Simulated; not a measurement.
Molecule: NO2, net charge 0, doublet state. It need not be the lowest isomer of its formula. 
Geometry from a B3LYP-D3(BJ)/def2-TZVP optimisation:
```
N
O 1 1.1906
O 1 1.1906 2 134.41
```
Charge 0, spin multiplicity 2.

Basis-set convergence of Hartree-Fock and CCSD(T) correlation energies (hartree) with the program. Correlated levels leave the core frozen unless marked. UHF or UKS for open shells. No spin-orbit coupling. Non-relativistic.

```
basis    functions       E(HF)  E(corr, CCSD(T))
-------  ---------  ----------  ----------------
cc-pVDZ         42  -204.04908          -0.55459
cc-pVTZ         90  -204.11090          -0.68914
cc-pVQZ        165  -204.12679          -0.73573
```

Extrapolating the two largest sets (X = 3 and 4) as X^-3: E(corr) = (64·(-0.73573) - 27·(-0.68914))/37 = -0.7697 Eh, an estimate of the basis-set limit. The largest set recovers 95.6 % of it, the smallest 72.0 %.
